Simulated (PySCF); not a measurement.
CN, charge -1, multiplicity 1. Atoms are numbered in the order given.

```xyz
2

C      0.0000     0.0000    -0.6298
N      0.0000     0.0000     0.5398
```
Charge -1, spin multiplicity 1.

Geometry: PBE0-D3(BJ)/def2-TZVPD.

Method: PySCF with PBE0/def2-TZVPD.

Atomic charges (e):

```json
[
 {"atom": "C1", "meta-Löwdin": "-0.50", "IAO": "-0.48"},
 {"atom": "N2", "meta-Löwdin": "-0.50", "IAO": "-0.52"}
]
```
